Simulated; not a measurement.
Input file:

```yaml
crystal:
  periodic: [false, false, false]
  atoms:
    - {symbol: B, position_ang: [-0.003638, -0.082130, 0.005101]}
    - {symbol: H, position_ang: [-0.004471, 0.410801, -1.083060]}
    - {symbol: H, position_ang: [0.043493, 0.470111, 1.028343]}
basis:
  gaussian: {orbitals: def2-SVP}
magnetization: {spin_polarized: false, initial_magnetization: 1}
correlation: {method: mp2, electrons: all}
scf: {lower_state_search: off}
```

```sh
$ dft run in.yaml --threads 1 --pin off --events-out ev --progress --plain --max-ram 2393MiB
```

**Question.** Roughly how long does this take on 1 thread of Arm Neoverse V2, shared host, and how much host memory?

**Answer.** 0.06 s wall and 0.06 GiB.

```
these checks for a lower state are left out or cut short: stability, starts, cluster_reference, orbital_swaps, neighbouring_geometries, increment
250 factors; integrals over basis functions are off by at most 8.6e-4 eV
mean field evaluation 1: about -699.4839 eV, gradient 8.8e0 eV
mean field evaluation 2: about -699.4840 eV, gradient 8.8e0 eV
mean field evaluation 4: about -700.1335 eV, gradient 3.2e-1 eV
mean field evaluation 8: about -700.1349 eV, gradient 4.6e-4 eV
mean field -700.13485069 eV, -25.7294811944 hartree, gradient 3.2e-6 eV, S^2 0.750000; 0 other end points of the search recorded, 0 dependent functions left out
reference -700.13485069 eV, -25.7294811944 hartree; 4, 3 occupied and 20, 21 virtual orbitals, 250 factors
second order -1.86220495 eV of doubles, -0.02056332 eV of singles
Total energy: -702.01761896 eV, -25.7986716521 hartree
Checks for a lower state left out: stability, starts, cluster_reference, orbital_swaps, neighbouring_geometries, increment
```
